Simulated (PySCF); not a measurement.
Spectrum to structure. Computed with TDDFT PBE0/def2-SVPD, vertical, gas phase, core orbitals frozen in the response in PySCF 2.14.0, density-fitted response routines. Geometries: PBE0-D3(BJ)/def2-SVP, one conformer each.

```
state  ν̃ (cm⁻¹)       f  main configurations (H = HOMO, L = LUMO)
   S1      43650  0.0000                               H-1→L (97%)
   S2      44890   0.301                                 H→L (86%)
   S3      48100  0.0005                  H→L+1 (80%), H→L+2 (12%)
   S4      54340  0.0040                  H→L+2 (78%), H→L+1 (16%)
   S5      59150   0.022                  H→L+3 (80%), H→L+4 (14%)
   S6      59600   0.309  H-2→L (60%), H-1→L+1 (19%), H-1→L+2 (9%)
   S7      60470  0.0096                  H→L+4 (72%), H→L+3 (18%)
   S8      62670   0.088              H-1→L+1 (50%), H-1→L+2 (28%)
   S9      63270  0.0008                               H-3→L (94%)
  S10      63920   0.035   H→L+6 (37%), H-1→L+2 (36%), H-2→L (15%)
```

Triplets computed (Tamm–Dancoff): 3.34, 5.01, 5.41, 5.71 eV.

Question: Which structure fits? All have the formula C5H6.
A. `C=C1C=C1C`
B. `C(=C=CC)=C`
C. `CC=C1C=C1`
D. `C#C/C=C\C`
E. `C=CC1=CC1`

Answer: D. Its S1, at 5.41 eV, is the highest among the candidates; the nearest of the others has S1 at 5.09 eV. S1 is HOMO-1→LUMO (97%). Löwdin shares by element: HOMO carbon 86% or more; LUMO carbon 81% or more (atoms not listed hold the other 19%). At the same level the other candidates give, for their lowest levels:
- `CC=C1C=C1`: 3.94 eV (f 0.010); 5.57 eV (f 0.001); 5.94 eV (f 0.000); 6.10 eV (f 0.008); 6.23 eV (f 0.000); T1 2.98 eV; HOMO -5.67, LUMO -0.55 eV
- `C=C=C=CC`: 4.15 eV (f 0.000); 5.26 eV (f 0.479); 5.57 eV (f 0.000); 6.49 eV (f 0.003); 6.99 eV (f 0.190); T1 2.64 eV; HOMO -6.72, LUMO -1.39 eV
- `C=CC1=CC1`: 5.09 eV (f 0.350); 5.65 eV (f 0.001); 6.51 eV (f 0.011); 6.69 eV (f 0.003); 6.85 eV (f 0.019); T1 2.86 eV; HOMO -6.61, LUMO -1.15 eV
- `C=C1C=C1C`: 4.43 eV (f 0.025); 5.36 eV (f 0.005); 6.29 eV (f 0.001); 6.34 eV (f 0.014); 6.37 eV (f 0.014); T1 3.38 eV; HOMO -5.76, LUMO -0.21 eV

Time and hardware: 5 timed runs behind this (TDDFT PBE0/def2-SVPD; inputs of 11 atoms) took 16 to 66 s of wall time each (median 38 s), on one thread (processor not recorded).
